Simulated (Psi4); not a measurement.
# N2 (nitrogen) at r2SCAN/cc-pVTZ (sweep point 6)

What is the vertical ionisation energy of N2 (nitrogen) at r2SCAN/cc-pVTZ (sweep point 6)? 

Program for the calculation: Psi4 1.11.

## Step 1: Starting point

N2 has 2 atoms, charge 0, and is taken as a singlet. As SMILES, `N#N`. The shape is that of a PBE0-D4/def2-TZVP optimisation.

Bond lengths: N1–N2 1.090 Å.

## Step 2: A single-point energy at r2SCAN/cc-pVTZ (sweep point 6)

n2.inp reads:

```
memory 1600 MB

molecule {
  0 1
  N      0.465500    -0.150300     0.239800
  N     -0.465500     0.150300    -0.239800
  symmetry c1
}

set puream true
set scf_type pk
set dft_radial_points 99
set dft_spherical_points 590

e = energy('r2scan/cc-pVTZ')
```

The run is started by

```console
$ psi4 -n 1 n2.inp n2.out
```

n2.out:

```text
[...]
  Running in c1 symmetry.
[...]
  Nuclear repulsion =   23.798341769446306
[...]
  Multiplicity = 1
[...]
  Nalpha       = 7
  Nbeta        = 7
[...]
    Number of basis functions: 60
[...]
   @RKS iter   1:  -109.45185849093221   -3.93583e-01   6.44536e-03 DIIS/ADIIS
[...]
   @RKS iter   6:  -109.50792854499969   -1.56872e-08   5.57391e-08 DIIS
[...]
    Orbital Energies [Eh]
    ---------------------
    Doubly Occupied:
       1A    -14.259027     2A    -14.257525     3A     -1.090969
       4A     -0.518551     5A     -0.439688     6A     -0.439688
       7A     -0.390553
[...]
  @RKS Final Energy:  -109.50792854499969
   => Energetics <=
    Nuclear Repulsion Energy =             23.7983417694463064
    One-Electron Energy =                -194.9314669101341622
    Two-Electron Energy =                  75.2813887974138680
    DFT Exchange-Correlation Energy =     -13.6561922017256840
    Empirical Dispersion Energy =           0.0000000000000000
    VV10 Nonlocal Energy =                  0.0000000000000000
    Total Energy =                       -109.5079285449996860
[...]
 Multipole Moments:
 ------------------------------------------------------------------------------------
     Multipole            Electronic (a.u.)      Nuclear  (a.u.)        Total (a.u.)
 ------------------------------------------------------------------------------------
 L = 1.  Multiply by 2.5417464519 to convert [e a0] to [Debye]
 Dipole X            :         -0.0000000            0.0000000           -0.0000000
 Dipole Y            :          0.0000000            0.0000000            0.0000000
 Dipole Z            :         -0.0000000            0.0000000           -0.0000000
 Magnitude           :                                                    0.0000000
[...]
```

Wall time 4.5 s (1 thread of AMD EPYC 9R45 (Zen 5), shared host); peak memory 0.71 GiB.

## Step 3: The doublet cation at the same level

input.inp reads:

```
memory 1600 MB

molecule system {
  1 2
  N      0.465500    -0.150300     0.239800
  N     -0.465500     0.150300    -0.239800
  symmetry c1
}

set globals {
  basis cc-pVTZ
  reference uks
  puream true
  scf_type pk
  dft_radial_points 99
  dft_spherical_points 590
  maxiter 150
}

e, wfn = energy("r2scan", return_wfn=True)
print_variables()
```

The run is started by

```console
$ psi4 -i input.inp -o input.out -n 1
```

input.out:

```text
[...]
  Running in c1 symmetry.
[...]
  Nuclear repulsion =   23.798341769446306
[...]
  Multiplicity = 2
[...]
  Nalpha       = 7
  Nbeta        = 6
[...]
    Number of basis functions: 60
[...]
   @UKS iter   1:  -108.92178632426732    1.36489e-01   3.26494e-03 DIIS/ADIIS
[...]
   @UKS iter   6:  -108.93575058590747   -5.02810e-08   5.04848e-07 DIIS
[...]
   @S^2 Observed:                7.544371209E-01
[...]
    Orbital Energies [Eh]
    ---------------------
    Alpha Occupied:
       1A    -14.754857     2A    -14.753365     3A     -1.539079
       4A     -0.978482     5A     -0.866995     6A     -0.857203
       7A     -0.857203
    Alpha Virtual:
       8A     -0.472496     9A     -0.472496    10A      0.056655
      11A      0.123172    12A      0.123172    13A      0.137869
      14A      0.164965    15A      0.264243    16A      0.289073
      17A      0.289073    18A      0.470033    19A      0.470033
      20A      0.632072    21A      0.697862    22A      0.697862
      23A      0.927184    24A      0.927185    25A      1.349140
[...]
  @UKS Final Energy:  -108.93575058590747
   => Energetics <=
    Nuclear Repulsion Energy =             23.7983417694463064
    One-Electron Energy =                -188.6612471080305227
    Two-Electron Energy =                  69.1713173935312682
    DFT Exchange-Correlation Energy =     -13.2441626408545119
    Empirical Dispersion Energy =           0.0000000000000000
    VV10 Nonlocal Energy =                  0.0000000000000000
    Total Energy =                       -108.9357505859074706
[...]
 Multipole Moments:
 ------------------------------------------------------------------------------------
     Multipole            Electronic (a.u.)      Nuclear  (a.u.)        Total (a.u.)
 ------------------------------------------------------------------------------------
 L = 1.  Multiply by 2.5417464519 to convert [e a0] to [Debye]
 Dipole X            :          0.0000000            0.0000000            0.0000000
 Dipole Y            :          0.0000000            0.0000000            0.0000000
 Dipole Z            :          0.0000000            0.0000000            0.0000000
 Magnitude           :                                                    0.0000000
[...]
```

It took 6.3 s on 1 thread of AMD EPYC 9R45 (Zen 5), shared host; peak memory 0.71 GiB.

## Step 4: Summary of results

Level: r2SCAN/cc-pVTZ (sweep point 6).

```
                                          quantity          value
                          singlet N2: total energy  -109.50793 Eh
                         singlet N2: dipole moment         0.00 D
                           singlet N2: HOMO energy      -10.63 eV
                           singlet N2: LUMO energy       -1.41 eV
                         singlet N2: HOMO–LUMO gap        9.22 eV
                      doublet cation: total energy  -108.93575 Eh
doublet cation: HOMO energy (highest over α and β)      -22.99 eV
 doublet cation: LUMO energy (lowest over α and β)      -20.42 eV
                              doublet cation: ⟨S²⟩          0.754
vertical ionisation energy (to the doublet cation)      15.570 eV
```

**Reading.** The vertical ionisation energy comes to 15.57 eV (1502 kJ/mol). −ε(HOMO) before ionisation, 10.63 eV, is 4.94 eV below this ionisation energy.
